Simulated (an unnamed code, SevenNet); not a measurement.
## 1T (CdI2-type) PtS₂: equilibrium volume per atom by level of theory

No measured value is listed here.

```json
[
 {"level (code)": "SevenNet-l3i5", "value (Å³/atom)": "21.84"},
 {"level (code)": "LDA (unnamed code)", "value (Å³/atom)": "16.60"},
 {"level (code)": "PBE (unnamed code)", "value (Å³/atom)": "24.04"},
 {"level (code)": "PBEsol+SOC (unnamed code)", "value (Å³/atom)": "17.69"},
 {"level (code)": "rVV10 (unnamed code)", "value (Å³/atom)": "19.10"},
 {"level (code)": "r²SCAN+SOC (unnamed code)", "value (Å³/atom)": "20.44"},
 {"level (code)": "r²SCAN+rVV10 (unnamed code)", "value (Å³/atom)": "18.68"},
 {"level (code)": "HSE06-D3(BJ) (unnamed code)", "value (Å³/atom)": "16.91"}
]
```

Density-functional levels without +SOC have no spin–orbit coupling. SevenNet-l3i5: it was trained on PBE and PBE+U data without a dispersion term, and its layer spacing is long, as PBE's is. LDA: LDA has no dispersion term either, though it tends to give short spacings of layers, chains or molecules. PBE, r²SCAN+SOC: for a layered or molecular solid the relaxed cell lies over 5 % above the published volume, where the minimum can be shallow. PBE, PBEsol+SOC, r²SCAN+SOC: the cell comes from a level without a dispersion term, which matters for the spacing of layers, chains or molecules. Cutoffs and k meshes differ between the levels. The unnamed code's density-functional and Hartree–Fock values are scalar-relativistic unless marked +SOC, with PAW data made under PBE.

Machine-learned potentials (SevenNet-l3i5) are trained on DFT data: a solid inside that data is no test of them.

The unnamed code is an electronic-structure program.
